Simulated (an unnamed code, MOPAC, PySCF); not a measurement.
Pair of molecules: H2O (SMILES O) (first 3 atoms) with H2O (SMILES O); geometry from B3LYP-D3(BJ)/def2-TZVP, rigid monomers moved along the line of their centres of mass till O1···H5 is 1.74 Å.
(charge 0, multiplicity 1):
```xyz
6

O     -0.09234     0.24595     0.60455
H      0.77792     0.27314     0.19175
H     -0.55069    -0.49809     0.19859
O      0.24902    -0.33352     3.22305
H      0.08882    -0.05747     2.30636
H     -0.14665     0.35195     3.76922
```

Interaction energies are E(AB) − E(A) − E(B) at the monomers' geometry in the complex; basis-set methods are counterpoise corrected. Rows marked so take none.

Cores are frozen in the correlated methods. CBS: X⁻³ extrapolation of the correlation energy, Hartree–Fock from the larger set. Rows in 3-21G, 6-311+G**, 6-31G* carry no dispersion term and start afresh at each structure (6-31G* with six Cartesian d functions). MP2/6-31G* freezes PySCF's default core. The state that AM1, PM3, PM7 reach isn't checked; PM7 holds dispersion and hydrogen-bond terms.

The values were computed with the unnamed code; MOPAC for AM1, PM3, PM7 (differences of heats of formation); PySCF for 3-21G rows, 6-311+G** rows, 6-31G* rows, the dispersion terms. Values without a source in brackets are computed.

Other levels give for the interaction energy: PBE/def2-TZVPPD -18.3; B3LYP/def2-TZVPPD -15.8; B3LYP-D3(BJ)/def2-TZVPPD -18.8; wB97M-V/def2-TZVPPD -17.8; MP2/CBS(aug-cc-pVTZ, aug-cc-pVQZ) + ΔCCSD(T)/aug-cc-pVTZ -18.1 kJ/mol.

Common cheap choices:

```json
[
 {"level": "AM1", "interaction energy (kJ/mol)": "1.0", "less -18.1 (MP2/CBS(aug-cc-pVTZ, aug-cc-pVQZ) + ΔCCSD(T)/aug-cc-pVTZ)": "19.1"},
 {"level": "PM3", "interaction energy (kJ/mol)": "-13.8", "less -18.1 (MP2/CBS(aug-cc-pVTZ, aug-cc-pVQZ) + ΔCCSD(T)/aug-cc-pVTZ)": "4.3"},
 {"level": "PM7", "interaction energy (kJ/mol)": "-27.4", "less -18.1 (MP2/CBS(aug-cc-pVTZ, aug-cc-pVQZ) + ΔCCSD(T)/aug-cc-pVTZ)": "-9.3"},
 {"level": "HF/3-21G (no counterpoise)", "interaction energy (kJ/mol)": "-44.3", "less -18.1 (MP2/CBS(aug-cc-pVTZ, aug-cc-pVQZ) + ΔCCSD(T)/aug-cc-pVTZ)": "-26.2"},
 {"level": "B3LYP/3-21G (no counterpoise)", "interaction energy (kJ/mol)": "-58.3", "less -18.1 (MP2/CBS(aug-cc-pVTZ, aug-cc-pVQZ) + ΔCCSD(T)/aug-cc-pVTZ)": "-40.2"},
 {"level": "B3LYP/6-31G*", "interaction energy (kJ/mol)": "-20.6", "less -18.1 (MP2/CBS(aug-cc-pVTZ, aug-cc-pVQZ) + ΔCCSD(T)/aug-cc-pVTZ)": "-2.5"},
 {"level": "B3LYP/6-311+G** (no counterpoise)", "interaction energy (kJ/mol)": "-21.3", "less -18.1 (MP2/CBS(aug-cc-pVTZ, aug-cc-pVQZ) + ΔCCSD(T)/aug-cc-pVTZ)": "-3.2"},
 {"level": "MP2/6-31G* (no counterpoise)", "interaction energy (kJ/mol)": "-26.2", "less -18.1 (MP2/CBS(aug-cc-pVTZ, aug-cc-pVQZ) + ΔCCSD(T)/aug-cc-pVTZ)": "-8.1"}
]
```
